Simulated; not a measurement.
Input file:

```yaml
crystal:
  periodic: [false, false, false]
  atoms:
    - {symbol: Al, position_ang: [0.000000, 0.000000, 0.134364]}
    - {symbol: Ga, position_ang: [0.000000, 0.000000, -1.105869]}
    - {symbol: H, position_ang: [0.000000, 0.000000, 0.971505]}
basis:
  gaussian: {orbitals: "6-31G*"}
magnetization: {spin_polarized: false, initial_magnetization: 3}
hamiltonian: {pseudopotentials: {relativity: scalar}}
correlation: {method: bccd, electrons: outside_noble_gas, diis_vectors: 2}
accuracy: high
scf: {lower_state_search: off}
output: {forces: true}
```

```sh
$ dft run in.yaml --threads 1 --pin off --events-out ev --progress --plain --max-ram 2393MiB
```

(1) How does this run end?

## Answers

(1) Converged. The input was made wrong on purpose (coordinates in the wrong unit), so the run isn't a sound calculation of what was asked.
```
these checks for a lower state are left out or cut short: starts, cluster_reference, orbital_swaps, neighbouring_geometries, increment
915 factors; integrals over basis functions are off by at most 4.2e-9 eV
mean field evaluation 1: about -59306.2272 eV, gradient 1.0e1 eV
mean field evaluation 2: about -59306.4815 eV, gradient 1.1e1 eV
mean field evaluation 4: about -59307.3721 eV, gradient 1.0e0 eV
mean field evaluation 8: about -59307.3856 eV, gradient 1.6e-1 eV
mean field evaluation 16: about -59307.3862 eV, gradient 1.6e-8 eV
mean field -59307.38623310 eV, -2179.5062440763 hartree, gradient 3.4e-8 eV, S^2 3.750000; 0 other end points of the search recorded, 0 dependent functions left out
19 core orbitals not correlated: weight in the atoms' cores, before any rotation towards them, 0.997 or more for the frozen orbitals, at most 0.002 for the correlated occupied ones
reference -59307.38623310 eV, -2179.5062440763 hartree; 5, 2 occupied and 32, 35 virtual orbitals, 915 factors
second order -2.10208372 eV of doubles, -0.02987891 eV of singles
cycle   1  -2.57135307 eV  change   -4.4e-1 eV  update   5.7e-2
cycle   2  -2.73023178 eV  change   -1.6e-1 eV  update   2.2e-2
cycle   3  -2.73434687 eV  change   -4.1e-3 eV  update   6.5e-3
cycle   4  -2.73412424 eV  change    2.2e-4 eV  update   2.1e-3
cycle   5  -2.73399509 eV  change    1.3e-4 eV  update   8.8e-4
...
cycle  17  -2.73408022 eV  change    7.4e-9 eV  update   1.2e-7
cycle  18  -2.73408024 eV  change   -1.4e-8 eV  update   7.2e-8
cycle  19  -2.73408026 eV  change   -2.1e-8 eV  update   4.3e-8
cycle  20  -2.73408028 eV  change   -2.2e-8 eV  update   2.3e-8
cycle  21  -2.73408029 eV  change   -4.3e-9 eV  update   1.7e-8
cycle  22  -2.73408029 eV  change   -2.1e-9 eV  update   6.8e-8
cycle  23  -2.73408028 eV  change    6.5e-9 eV  update   2.5e-8
cycle  24  -2.73408028 eV  change    1.8e-9 eV  update   6.1e-9
cycle  25  -2.73408028 eV  change   4.7e-10 eV  update   2.0e-9
cycle  26  -2.73408028 eV  change  -1.7e-10 eV  update  6.7e-10
the calculation of the forces begins
Total energy: -59310.12031338 eV, -2179.6067196734 hartree
Relativity: scalar
Atom 0 at     0.000000     0.000000     0.134364 Å, force    -0.000000    -0.000000    42.132352 eV/Å
Atom 1 at     0.000000     0.000000    -1.105869 Å, force     0.000000     0.000000  -102.459162 eV/Å
Atom 2 at     0.000000     0.000000     0.971505 Å, force    -0.000000    -0.000000    60.326810 eV/Å
Dipole moment:    -0.000000     0.000000     0.365492 e Å
Checks for a lower state left out: starts, cluster_reference, orbital_swaps, neighbouring_geometries, increment
```

Run time: the BCCD/6-31G* run behind this (3 atoms in its input) took 27 s (wall time) on one thread of Intel Xeon at 2.5 GHz. The host was shared, so the time is rough. The program was a development build.
